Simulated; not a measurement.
Mulliken charges of C2H3NO, SMILES `NC=C=O` from r2SCAN/def2-TZVPP (PBE0-D4/def2-TZVP geometry).

```json
{"atom": "N1", "x (Å)": "-0.616", "y (Å)": "0.920", "z (Å)": "-0.266", "charge (e)": "-0.375"}
{"atom": "C2", "x (Å)": "0.508", "y (Å)": "0.188", "z (Å)": "0.217", "charge (e)": "-0.098"}
{"atom": "C3", "x (Å)": "0.530", "y (Å)": "-1.128", "z (Å)": "0.203", "charge (e)": "0.211"}
{"atom": "O4", "x (Å)": "0.521", "y (Å)": "-2.287", "z (Å)": "0.178", "charge (e)": "-0.177"}
{"atom": "H5", "x (Å)": "-0.796", "y (Å)": "0.778", "z (Å)": "-1.249", "charge (e)": "0.164"}
{"atom": "H6", "x (Å)": "-1.461", "y (Å)": "0.754", "z (Å)": "0.262", "charge (e)": "0.164"}
{"atom": "H7", "x (Å)": "1.376", "y (Å)": "0.707", "z (Å)": "0.609", "charge (e)": "0.111"}
```

Question: By hand: the dipole of these point charges (1 e Å = 4.8032 D).

Answer: Σ q r = (-0.017, 0.133, -0.004) e Å, of length 0.134 e Å = 0.64 D.

Question: How does the dipole of the full density compare? (Estimate.)

Answer: the program gave: (-0.160, 0.120, -0.068) e Å, 1.01 D; the point charges give 0.63 times that, at 48° from its direction.

Point charges leave out the atoms' own dipoles, such as those of lone pairs, and Mulliken's split depends on the basis, so the two needn't agree.

Wall-clock times of runs on this molecule (7 atoms): PBE0-D4/def2-TZVPP single point, 1.4 s; PBE0-D4/def2-TZVP relaxation, 15 s; PBE0-D4/def2-TZVP vibrational analysis, 47 s. They ran on 2 threads of Arm Neoverse V2. The hosts were shared with other jobs. The program was a development build.
